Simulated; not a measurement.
## A barrier at the coupled-cluster level

Start structure (CH$_{4}$N$_{2}$O, singlet), relaxed at PBE0-D4/def2-TZVP:

H1  (-0.406, -1.867, 0.373)
N2  (-0.348, -1.173, -0.351)
C3  (-0.043, 0.083, 0.082)
O4  (0.287, 0.864, -0.980)
N5  (-0.111, 0.413, 1.305)
H6  (0.045, -1.461, -1.229)
H7  (0.502, 1.742, -0.656)
H8  (0.075, 1.399, 1.456)
(Å)

The step: CH₄N₂O ([NH][C]([NH2])[OH]) → CH₄N₂O ([NH][C]([NH2])[OH]); bonds formed: H1–N5; bonds broken: H1–N2. Basis: def2-TZVPP and def2-QZVPP; cores frozen in the correlated methods. Extrapolation: Hartree–Fock as exp(−7.88 √X), correlation as X^−2.97. Energies below are by CCSD(T) at an estimated basis limit (MP2 extrapolated from triple and quadruple zeta, plus CCSD(T) − MP2 in triple zeta).

Task: What are the electronic barrier and the energy of the step, from the start structure to the end structure? (Judge from chemistry; the value comes from the calculation.)

Result: The calculation gives: Barrier 48.65 kcal/mol; step energy 1.23 kcal/mol (uphill); reverse barrier, their difference, 47.43 kcal/mol. Barrier and step energy count from the start structure, the reverse barrier from the end structure.

The saddle point: One imaginary mode of 1939i cm⁻¹.
| pair | start (Å) | saddle (Å) | end (Å) |
| --- | --- | --- | --- |
| H1–N5 | 2.48 | 1.35 | 1.01 |
| H1–N2 | 1.00 | 1.33 | 2.44 |

Zero-point energy (harmonic, PBE0-D4): ZPE is 39.88 kcal/mol at the start and 36.62 kcal/mol at the saddle, so the barrier goes from 48.65 to 45.40 kcal/mol.

First-order rate constant out of the start structure at 298 K by transition-state theory, with harmonic vibrational free energies alone and no tunnelling: ΔA‡ = 45.57 kcal/mol, so k = (kB T/h) exp(−ΔA‡/kB T) ≈ 10^-21 s⁻¹ (an order of magnitude at best: rotation, the number of equivalent paths and anharmonicity are left out).

No T1 diagnostic of these runs exceeds 0.016.

Labels in which every atom is bracketed show which atoms are joined, not bond orders.

For scale, one of the runs: CCSD(T)/def2-TZVPP, 180 basis functions, launched by `dft run in.yaml --threads 2 --pin off --events-out ev --progress --plain --max-ram 4352MiB`. The run took 61 s on 2 CPU threads of an Arm Neoverse V1 (shared host), with 1.9 GiB of host memory at its peak.
